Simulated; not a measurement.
The input, for the program:

```yaml
crystal:
  periodic: [false, false, false]
  atoms:
    - {symbol: Si, position_ang: [0.000000, 0.000000, 0.000000]}
    - {symbol: B, position_ang: [0.000000, 0.000000, 2.117000]}
basis:
  gaussian: {orbitals: cc-pVDZ}
magnetization: {spin_polarized: false, initial_magnetization: 1}
correlation: {active_space: {window: {electrons: 3, orbitals: 2}, fixed_orbitals: true, states: [{multiplicity: 2, weights: [1, 1]}], root: 1}}
output: {forces: true}
```

```sh
$ dft run in.yaml --threads 1 --pin off --events-out ev --progress --plain --max-ram 2393MiB
```

Output:

```
579 factors; integrals over basis functions are off by at most 8.8e-8 eV
mean field evaluation 1: about -8526.4993 eV, gradient 6.3e0 eV
mean field evaluation 2: about -8526.5617 eV, gradient 6.3e0 eV
mean field evaluation 4: about -8526.9012 eV, gradient 1.1e0 eV
mean field evaluation 8: about -8526.9372 eV, gradient 1.6e-1 eV
mean field evaluation 16: about -8526.9412 eV, gradient 2.4e-1 eV
mean field evaluation 32: about -8526.9434 eV, gradient 5.4e-6 eV
mean field evaluation 64: about -8527.9072 eV, gradient 1.4e-2 eV
mean field evaluation 96: about -8526.4551 eV, gradient 7.8e0 eV
mean field evaluation 128: about -8526.5007 eV, gradient 5.7e0 eV
mean field evaluation 160: about -8527.9916 eV, gradient 3.2e-1 eV
mean field evaluation 192: about -8526.6577 eV, gradient 4.5e0 eV
mean field evaluation 224: about -8526.9311 eV, gradient 6.2e-1 eV
mean field evaluation 256: about -8526.9434 eV, gradient 1.0e-3 eV
mean field -8527.99629013 eV, -313.3980831788 hartree, gradient 9.1e-8 eV, S^2 0.750000; 16 other end points of the search recorded, 0 dependent functions left out
reference -8527.99629013 eV, -313.3980831788 hartree; 10, 9 occupied and 22, 23 virtual orbitals, 579 factors
state -8527.99629013 eV, -313.3980831788 hartree
state -8526.74234722 eV, -313.3520016269 hartree
the calculation of the forces begins
Total energy: -8526.74234722 eV, -313.3520016269 hartree
Atom 0 at     0.000000     0.000000     0.000000 Å, force    -0.000000    -0.000000     2.103803 eV/Å
Atom 1 at     0.000000     0.000000     2.117000 Å, force     0.000000     0.000000    -2.103803 eV/Å
Dipole moment:    -0.000000     0.000000    -0.344000 e Å
```

Natural occupations, averaged over the states: 1.5000 1.5000.

Forces (eV/Å):
```
Si   0.000  0.000  2.104
B    0.000  0.000 -2.104
```

Ran on 1 thread of Arm Neoverse V1, shared host: 1.2 s wall, 0.08 GiB peak host memory.
